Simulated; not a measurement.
**How the formation enthalpy of naphthalene C10H8 moves with the method**

No measured value is used here. The values are static-lattice energies at 0 K of the crystal against graphite and H2 gas, without zero-point or thermal terms. Those terms are large enough here to change the sign, so the negative values don't mean that the real formation enthalpy is negative.

```tsv
level (code)	value (eV/atom)
LDA	-0.022
PBE	-0.021
PBEsol	-0.007
r²SCAN	-0.012
```

LDA, PBE, PBEsol, r²SCAN: the cell comes from a level without a dispersion term, which matters for the spacing of layers, chains or molecules. Each level is taken at its own relaxed cell. The program's density-functional and Hartree–Fock values are scalar-relativistic unless marked +SOC, with PAW data made under PBE.

The program is a quantum-chemistry and plane-wave code.
